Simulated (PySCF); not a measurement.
**BCl (SMILES [B]Cl) at PBE/def2-TZVPPD**

Aim: the vertical ionisation energy of BCl at PBE/def2-TZVPPD, from 2 runs. The job is set up through a Python script.

Program for the calculation: PySCF 2.14.0.

2 further runs of the same task are left out: 2 set aside as unsound or not needed.

## 1. The structure to begin with

The species is BCl (2 atoms), meant as a singlet with charge 0. As SMILES, `[B]Cl`. Geometry: relaxed at GFN2-xTB.

Bond lengths: B1–Cl2 1.579 Å.

## 2. A single-point energy at PBE/def2-TZVPPD

input.py

```python
from pyscf import gto, dft

mol = gto.Mole()
mol.atom = [
    ('B', (0.000000, 0.000000, 0.000000)),
    ('Cl', (0.000000, 0.000000, 1.578530)),
]
mol.verbose = 3
mol.max_memory = 1860
mol.basis = 'def2-tzvppd'
mol.build()

myscf = dft.RKS(mol, xc='pbe')
myscf.conv_tol = 1e-10
myscf.grids.level = 5
myscf.kernel()
if not myscf.converged:
    myscf = myscf.newton().run(myscf.mo_coeff, myscf.mo_occ)

e_final = myscf.e_tot
print(f'total energy: {e_final:.8f} hartree')
```

Command:

```
$ OMP_NUM_THREADS=1 python input.py
```

What it wrote:

```text
converged SCF energy = -484.76091856693
total energy: -484.76091857 hartree
```

It took 5.1 s on 1 thread of Arm Neoverse V1, shared host; peak memory 0.4 GiB.

## 3. The doublet cation at the same level

run.py

```python
from pyscf import gto, dft

mol = gto.M(
    atom='''
B      0.000000     0.000000     0.000000
Cl     0.000000     0.000000     2.982989
''',
    verbose=3,
    charge=1,
    basis='def2-tzvppd',
    unit='bohr',
    spin=1,
    max_memory=1860,
)

mf = dft.UKS(mol, xc='pbe')
mf.grids.level = 5
mf.conv_tol = 1e-10
mf.kernel()
if not mf.converged:
    mf = mf.newton().run(mf.mo_coeff, mf.mo_occ)

e_tot = mf.e_tot
print('E = %.10f Eh' % e_tot)
```

Command:

```
$ OMP_NUM_THREADS=1 python run.py
```

What it wrote:

```text
WARN: HOMO -0.239618237121363 >= LUMO -0.239618237121366

converged SCF energy = -484.416022665709  <S^2> = 0.75812921  2S+1 = 2.0081128
E = -484.4160226657 Eh
```

Wall time 9.3 s (1 thread of Arm Neoverse V1, shared host); peak memory 0.41 GiB.

## 4. What came out

Level: PBE/def2-TZVPPD.

```
                                          quantity          value
                         singlet BCl: total energy  -484.76092 Eh
                        singlet BCl: dipole moment         2.58 D
                          singlet BCl: HOMO energy       -5.78 eV
                          singlet BCl: LUMO energy       -2.65 eV
                        singlet BCl: HOMO–LUMO gap        3.13 eV
                      doublet cation: total energy  -484.41602 Eh
doublet cation: HOMO energy (highest over α and β)      -15.90 eV
 doublet cation: LUMO energy (lowest over α and β)      -12.64 eV
                              doublet cation: ⟨S²⟩          0.758
vertical ionisation energy (to the doublet cation)       9.385 eV
```

In words: Removing an electron at fixed nuclei costs 9.39 eV (216 kcal/mol). The negative HOMO energy of the first species, 5.78 eV, lies 3.61 eV below that difference.
